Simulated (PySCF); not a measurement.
One of the candidates below gave these computed data.

All candidates are C5H10S.

| technique | computed result |
| --- | --- |
| 13C NMR | chemical shifts (computed TMS as zero) by class: 44.7 (1 C), 30.6 (2 C), 19.1 (1 C), 17.2 (1 C) ppm [GIAO PBE0/pcSseg-1] |
| UV, strongest line | among the 8 lowest singlet transitions: S4 at 6.31 eV (197 nm, f = 0.025) [TDDFT PBE0/def2-SVPD] |
| UV, first state | lowest singlet excitation: 5.21 eV (238 nm, f = 0.000) [TDDFT PBE0/def2-SVPD] |
| 1H NMR | chemical shifts (computed TMS as zero) by class: 3.21 (1 H), 2.44 (2 H), 2.03 (2 H), 2.02 (1 H), 2.00 (1 H), 1.93 (3 H) ppm [GIAO PBE0/pcSseg-1] |
| Rotational structure | rotational constants A, B, C: 6.513, 1.796, 1.548 GHz [GFN2-xTB] |
| Triplet | lowest triplet excitation (Tamm–Dancoff): 4.78 eV [TDA PBE0/def2-SVPD] |
| Dipole | 1.79 D [PBE0/def2-SVPD] |

The electronic properties come from PySCF, for the isolated species, density fitting. Levels stand in brackets. One conformer (not necessarily the lowest) at the GFN2-xTB geometry, without solvent, vibrations or thermal averaging. NMR classes are plain means over equivalent atoms (diastereotopic ones count apart unless rotation or inversion swaps them), as if these changed places fast.

**Question.** Which candidate is it?
A. `C=CSCCC`
B. `CSC1CCC1`
C. `CC(C)(C)C=S`
D. `CSCC1CC1`
E. `CC(C)[C@H]1CS1`

**Answer.** B. It is `CSC1CCC1`. Numbering: `[CH3:1][S:2][CH:3]1[CH2:4][CH2:5][CH2:6]1`. Its formula, C5H10S, gives 1 degree of unsaturation: 1 ring and 0 π bonds in the structure found. 5 carbons fall into 4 classes; from least to most shielded: ring sp3 carbon bound to sulfur [C3] (44.7 ppm), four-membered-ring carbon [C4/C6] (30.6 ppm, 2 C, up to 6.6 ppm apart in this geometry), S-methyl carbon [C1] (19.1 ppm), four-membered-ring carbon [C5] (17.2 ppm). Hydrogen classes from least to most shielded: 1 H on an sp3 carbon bound to sulfur, C3 (3.21 ppm), 2 H on 2 four-membered-ring carbons, C4/C6 (2.44 ppm), 2 H on 2 four-membered-ring carbons, C4/C6 (2.03 ppm), 1 H on a four-membered-ring carbon, C5 (2.02 ppm), 1 H on a four-membered-ring carbon, C5 (2.00 ppm), 3 H on an S-methyl carbon, C1 (1.93 ppm). The optimised geometry has point group C1 and is an asymmetric top.

The others, at the same levels:
- `CC(C)[C@H]1CS1` fails: it has 5 carbon classes against 4; its computed 13C shifts are 44.8 (1 C), 41.8 (1 C), 27.6 (1 C), 25.0 (1 C), 24.0 (1 C) ppm, 1H shifts are 2.39 (1 H), 2.31 (1 H), 2.03 (1 H), 1.20 (3 H), 1.11 (3 H), 0.70 (1 H) ppm and rotational constant A is 5.107 GHz (against 6.513 GHz).
- `CC(C)(C)C=S` fails: it has 3 carbon classes against 4; its computed 13C shifts are 278.6 (1 C), 53.2 (1 C), 29.2 (3 C) ppm, 1H shifts are 11.72 (1 H), 1.23 (9 H) ppm and lowest singlet excitation is 2.49 eV (498 nm, f = 0.000) (against 5.21 eV).
- `CSCC1CC1` fails: its computed 13C shifts are 45.2 (1 C), 20.2 (1 C), 15.0 (1 C), 6.2 (2 C) ppm, 1H shifts are 2.26 (2 H), 2.18 (3 H), 0.84 (1 H), 0.52 (2 H), -0.02 (2 H) ppm and lowest singlet excitation is 5.39 eV (230 nm, f = 0.000) (against 5.21 eV).
- `C=CSCCC` fails: it has 5 carbon classes against 4; its computed 13C shifts are 141.3 (1 C), 109.5 (1 C), 37.6 (1 C), 22.5 (1 C), 15.1 (1 C) ppm, 1H shifts are 6.34 (1 H), 5.38 (1 H), 5.01 (1 H), 2.77 (2 H), 1.58 (2 H), 1.14 (3 H) ppm and rotational constant A is 4.545 GHz (against 6.513 GHz).

Each candidate is one conformer, not necessarily the lowest. Dipoles, sizes and rotational constants follow the conformer. The torsions of the flexible species, by atom-mapped SMILES:
- `[CH3:1][S:2][CH:3]1[CH2:4][CH2:5][CH2:6]1`: C1–S2–C3–C4 177°
- `[CH3:1][CH:2]([CH3:3])[C@H:4]1[CH2:5][S:6]1`: C1–C2–C4–C5 83°
- `[CH3:1][C:2]([CH3:3])([CH3:4])[CH:5]=[S:6]`: C1–C2–C5–S6 124°
- `[CH3:1][S:2][CH2:3][CH:4]1[CH2:5][CH2:6]1`: C1–S2–C3–C4 -67°, S2–C3–C4–C5 168°
- `[CH2:1]=[CH:2][S:3][CH2:4][CH2:5][CH3:6]`: C1–C2–S3–C4 2°, C2–S3–C4–C5 78°, S3–C4–C5–C6 67°

Run times: 9 timed runs behind this (inputs of 16 atoms) took 18 to 41 s of wall time each (median 29 s), on one thread of various Arm Neoverse and Intel Xeon processors (where recorded). Among them: PBE0/pcSseg-1 NMR shielding (5 runs), 18 to 32 s each; TDDFT PBE0/def2-SVPD (3 runs), 30 to 41 s each. This isn't a like-for-like benchmark. Some hosts were shared with other jobs.
